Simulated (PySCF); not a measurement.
PySCF input:

```python
from pyscf import gto, scf, dft

mol = gto.M(
    atom='''
    Be   -0.00000000   -0.00000000   -0.26442914
    H     0.00000000    0.00000000    1.05771656
    ''',
    basis='def2-tzvpd',
    charge=1,
    spin=0,
    verbose=4,
)

mf = dft.RKS(mol, xc='m06l').density_fit(auxbasis='def2-universal-jkfit')
mf.grids.level = 4
mf.conv_tol = 1e-9
mf.max_cycle = 100
mf.max_memory = 1500
mf.kernel()
if not mf.converged:
    mf = mf.newton()
    mf.kernel(mf.make_rdm1())
mf.analyze()
```

Task: Predict the final energy.

Result: -14.96209 Eh (M06-L/def2-TZVPD).
